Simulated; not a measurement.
The gradient vanishes at this geometry of OH2.

```xyz
3

O      0.0000     0.0000    -0.4058
H      0.7505     0.0000     0.2029
H     -0.7505     0.0000     0.2029
```
Charge 0, spin multiplicity 1.

**Question.** Is this stationary point a minimum or a saddle point for frozen-core CCSD(T)/cc-pVDZ, restricted? Give the evidence from the Hessian.

**Answer.** Minimum. Modes (cm⁻¹): 1690, 3821, 3927.
